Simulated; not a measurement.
**HF/3-21G run of C3H6S2 (1,3-dithiolane)**

What is the vertical ionisation energy of C3H6S2 (1,3-dithiolane) at HF/3-21G? 

Program for the calculation: unnamed code.

36 further runs of the same task are left out: 36 set aside as unsound or not needed. Runs told in other sessions of the task aren't counted.

## (1) The system as given

C3H6S2 has 11 atoms, charge 0, and is taken as a singlet. SMILES: `C1CSCS1`. The coordinates come from a PBE0-D4/def2-TZVP relaxation. This is one conformer, not always the lowest.

Bond lengths: C1–C2 1.513 Å, C2–S3 1.813 Å, S3–C4 1.822 Å, C1–S5 1.801 Å, C4–S5 1.798 Å, C1–H6 1.092 Å, C1–H7 1.092 Å, C2–H8 1.093 Å, C2–H9 1.091 Å, C4–H10 1.090 Å, C4–H11 1.091 Å. Some angles: C1–C2–S3 108.3°, C2–C1–S5 107.1°, C2–S3–C4 97.3°, S3–C4–S5 109.6°, C1–S5–C4 93.9°, C1–C2–H8 111.4°, C1–C2–H9 110.7°, S3–C2–H8 107.4°, S3–C2–H9 109.8°, C2–C1–H6 111.7°.

## (2) A single-point energy at HF/3-21G

input.yaml

```yaml
crystal:
  periodic: [false, false, false]
  atoms:
    - {symbol: C, position_ang: [-0.884140, 0.667400, 0.338740]}
    - {symbol: C, position_ang: [-0.052770, -0.244590, 1.214210]}
    - {symbol: S, position_ang: [0.856960, -1.389600, 0.143020]}
    - {symbol: C, position_ang: [0.834790, -0.363800, -1.362210]}
    - {symbol: S, position_ang: [0.194950, 1.270030, -0.970780]}
    - {symbol: H, position_ang: [-1.248450, 1.536470, 0.891130]}
    - {symbol: H, position_ang: [-1.738290, 0.135820, -0.086800]}
    - {symbol: H, position_ang: [-0.681680, -0.845980, 1.875110]}
    - {symbol: H, position_ang: [0.648260, 0.334130, 1.817040]}
    - {symbol: H, position_ang: [1.849710, -0.244340, -1.742040]}
    - {symbol: H, position_ang: [0.220690, -0.855530, -2.117420]}
basis:
  gaussian:
    orbitals: 3-21G.json
hamiltonian:
  xc: hf
accuracy: high
output: {orbitals: {seedname: orbitals}}
```

The basis set 3-21G is read from a file made from the Basis Set Exchange's data (not shown).

On the command line:

```console
$ dft run input.yaml --threads 1 --pin off --max-ram 3480MiB --events-out events.jsonl --progress --plain --runs-dir runs
```

Standard output:

```text
Warning: RAYON_NUM_THREADS=1 ignored (pool sized by the plan → 1); use --threads N
Functional definition: HF
  name "HF"
  exchange = exact_x
  correlation = 0
1630 factors; integrals over basis functions are off by at most 4.1e-9 eV
mean field evaluation 1: about -24694.1327 eV, gradient 1.8e1 eV
mean field evaluation 2: about -24694.7269 eV, gradient 1.8e1 eV
mean field evaluation 4: about -24695.8628 eV, gradient 2.2e0 eV
mean field evaluation 8: about -24695.8782 eV, gradient 4.2e-4 eV
mean field -24695.87822106 eV, -907.5567851563 hartree, gradient 2.2e-8 eV, S^2 0.000000; 0 other end points of the search recorded, 0 dependent functions left out
reference -24695.87822106 eV, -907.5567851563 hartree; 28, 28 occupied and 37, 37 virtual orbitals, 1630 factors
Total energy: -24695.87822106 eV, -907.5567851563 hartree
```

Wall time 1.7 s (1 thread of Arm Neoverse V1, shared host); peak memory 0.17 GiB.

## (3) The doublet cation at the same level

run.yaml

```yaml
crystal:
  periodic: [false, false, false]
  atoms:
    - symbol: C
      position_ang: [-0.884140, 0.667400, 0.338740]
    - symbol: C
      position_ang: [-0.052770, -0.244590, 1.214210]
    - symbol: S
      position_ang: [0.856960, -1.389600, 0.143020]
    - symbol: C
      position_ang: [0.834790, -0.363800, -1.362210]
    - symbol: S
      position_ang: [0.194950, 1.270030, -0.970780]
    - symbol: H
      position_ang: [-1.248450, 1.536470, 0.891130]
    - symbol: H
      position_ang: [-1.738290, 0.135820, -0.086800]
    - symbol: H
      position_ang: [-0.681680, -0.845980, 1.875110]
    - symbol: H
      position_ang: [0.648260, 0.334130, 1.817040]
    - symbol: H
      position_ang: [1.849710, -0.244340, -1.742040]
    - symbol: H
      position_ang: [0.220690, -0.855530, -2.117420]
basis:
  gaussian:
    orbitals: 3-21G.json
total_charge: 1
magnetization:
  spin_polarized: true
  initial_magnetization: 1
hamiltonian:
  xc: hf
accuracy: high
output:
  orbitals: {seedname: orbitals}
```

The basis set 3-21G is read from a file made from the Basis Set Exchange's data (not shown).

On the command line:

```console
$ dft run run.yaml --threads 1 --pin off --max-ram 3480MiB --events-out events.jsonl --progress --plain --runs-dir runs
```

Standard output:

```text
Warning: RAYON_NUM_THREADS=1 ignored (pool sized by the plan → 1); use --threads N
[... 4 set-up lines as earlier in the session ...]
1628 factors; integrals over basis functions are off by at most 4.1e-9 eV
mean field evaluation 1: about -24685.1244 eV, gradient 1.5e1 eV
mean field evaluation 2: about -24685.6814 eV, gradient 1.5e1 eV
mean field evaluation 4: about -24687.2494 eV, gradient 2.9e0 eV
mean field evaluation 8: about -24687.7742 eV, gradient 8.9e-1 eV
mean field evaluation 16: about -24687.8057 eV, gradient 3.6e-6 eV
mean field evaluation 32: about -24685.2434 eV, gradient 2.1e0 eV
mean field -24687.80570344 eV, -907.2601256058 hartree, gradient 1.7e-8 eV, S^2 0.759441; 2 other end points of the search recorded, 0 dependent functions left out
reference -24687.80570344 eV, -907.2601256058 hartree; 28, 27 occupied and 37, 38 virtual orbitals, 1628 factors
Total energy: -24687.80570344 eV, -907.2601256058 hartree
```

It took 3.9 s on 1 thread of Arm Neoverse V1, shared host; peak memory 0.23 GiB.

## (4) Results

At HF/3-21G:

| quantity | value |
| --- | --- |
| singlet C3H6S2: total energy | -907.55679 Eh |
| singlet C3H6S2: HOMO energy | -9.48 eV |
| singlet C3H6S2: LUMO energy | 4.37 eV |
| singlet C3H6S2: HOMO–LUMO gap | 13.85 eV |
| doublet cation: total energy | -907.26013 Eh |
| doublet cation: HOMO energy (highest over α and β) | -14.77 eV |
| doublet cation: LUMO energy (lowest over α and β) | -6.67 eV |
| doublet cation: ⟨S²⟩ | 0.759 |
| vertical ionisation energy (to the doublet cation) | 8.073 eV |

**Reading.** The vertical ionisation energy comes to 8.07 eV (186 kcal/mol). The negative HOMO energy of the first species, 9.48 eV, lies 1.41 eV above that difference.
